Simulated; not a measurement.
`CCCOCF` + NH₃ → `NCOCF` + ethane  (substitution at a C–C bond)

Gas-phase electronic energies from the program, PBE0-D4/def2-TZVP geometries. CCSD(T)/CBS adds triple-zeta CCSD(T) − MP2 to the extrapolated MP2 energy (def2 sets, frozen cores). This one scheme is used for every species. DFT in def2-TZVPP. B3LYP here is the variant with VWN-RPA as its local correlation; programs differ in this. One conformer a species, not always the lowest.

`CCCOCF`:

Z-matrix (Å, degrees):
```
C
C 1 1.519
H 1 1.094 2 111.4
H 1 1.091 2 111.1 3 119.9
H 1 1.093 2 111.3 3 -120.1
C 2 1.508 1 111.8 3 60.4
H 2 1.094 1 110.4 3 -178.7
H 2 1.094 1 110.5 3 -61.0
O 6 1.420 2 108.8 1 180.0
H 6 1.096 2 110.6 1 59.3
H 6 1.100 2 110.6 1 -60.0
C 9 1.361 6 114.4 2 174.4
F 12 1.384 9 111.4 6 71.0
H 12 1.091 9 107.7 6 -171.2
H 12 1.099 9 112.1 6 -47.8
```

NH₃:

```xyz
4

N     0.178    0.218   -0.020
H     0.614   -0.649   -0.307
H    -0.150    0.086    0.929
H    -0.641    0.346   -0.602
```

`NCOCF`:

Cartesian coordinates in Å:
```
N -0.720 1.836 0.094
C -0.553 0.450 0.298
O 0.643 -0.041 -0.333
C 0.767 -1.397 -0.316
F 1.063 -1.860 0.957
H -0.758 2.069 -0.889
H 0.022 2.370 0.526
H -0.496 0.241 1.369
H -1.406 -0.096 -0.124
H 1.600 -1.668 -0.966
H -0.161 -1.904 -0.615
```

`CC`:

Cartesian coordinates in Å:
```
C 0.581 -0.242 -0.425
C -0.581 0.242 0.425
H 1.339 0.536 -0.545
H 1.069 -1.110 0.023
H 0.248 -0.533 -1.425
H -1.339 -0.536 0.545
H -1.069 1.110 -0.023
H -0.249 0.533 1.425
```

```tsv
level	ΔE (kcal/mol)
PBE-D4	2.1
B2PLYP	2.4
PBE	1.5
B3LYP	1.4
MP2/def2-TZVPP	4.1
MP2/def2-QZVPP	4.6
MP2/CBS(def2)	4.8
CCSD/CBS(def2)	4.2
```

(1) What does CCSD(T)/CBS give? (Estimate.)

Largest T1 diagnostic among the species: 0.011.

## Answers

(1) The program gave: +4.4 kcal/mol. The listed levels differ from it by -2.3, -2.0, -2.9, -3.0, -0.3, 0.2, 0.4, -0.2 kcal/mol.

In def2-TZVPP, CCSD(T) changes the Hartree–Fock value by +2.0 kcal/mol (the triples alone add +0.1 kcal/mol) and MP2 changes it by +2.4 kcal/mol. The D4 term adds +0.9 kcal/mol with B3LYP and +0.5 kcal/mol with PBE0; it sums over pairs of atoms, weighted by their polarisabilities, and B3LYP, whose exchange is more repulsive, gets the larger term.

CCSD(T)/CBS has its own doubt, a few kJ/mol and more with outer-core shells, so smaller differences from it don't rank the levels.

Wall times of runs on species here (4 to 15 atoms): PBE0-D4/def2-TZVPP single point (4 runs), 0.46 to 3.8 s each on 2 to 4 threads; PBE-D4/def2-TZVPP single point (4 runs), 0.75 to 3 s each on 2 to 4 threads; PBE0-D4/def2-TZVP relaxation (4 runs), 2.4 to 41 s each on 2 to 4 threads; MP2/def2-QZVPP single point (2 runs), 14 to 41 s each on 4 threads; CCSD(T)/def2-TZVPP single point (4 runs), 1.6 s to 23 min each on 2 to 4 threads; CCSD(T)/def2-QZVPP single point (2 runs), 10 s to 4.8 min each on 2 threads. They ran on various AMD EPYC, Arm Neoverse and Intel Xeon processors (where recorded). Some hosts were shared, and the program was a development build.
